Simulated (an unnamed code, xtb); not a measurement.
One start relaxed at several levels (xtb for GFN2-xTB, else the unnamed code in def2-TZVP; correlated levels with the program's default frozen cores; the unnamed code runs restricted): ammonia (intended: SMILES N), every atom displaced at random, sigma 0.30 A.

```xyz
4

N      0.1070     0.2834     0.4548
H      0.4500    -0.8718    -0.0525
H     -0.5320    -0.1601     0.4451
H     -0.0250     0.7485    -0.8474
```
Charge 0, spin multiplicity 1.

Bonds are judged by distance (1.2 times the sum of covalent radii, 1.32 for bridging hydrogen, 1.5 where pieces are held stiffly; atoms across a flat four-ring of two O, N, S or halogen bridges, and doubly bridged s-block atoms, are not joined).

```csv
level,first stationary point,lowering from it (kcal/mol),final structure,point group,N–H bonds (Å),lowest mode (cm⁻¹),"rough cost (core-s, shared machine)"
GFN2-xTB,minimum,0.0,same bonds,C3v,1.013,1161,-
HF,minimum,0.0,same bonds,C3v,0.999,1099,2
MP2,minimum,0.0,same bonds,C3v,1.013,1051,10
CCSD(T),minimum,0.0,same bonds,C3v,1.016,1079,30
```
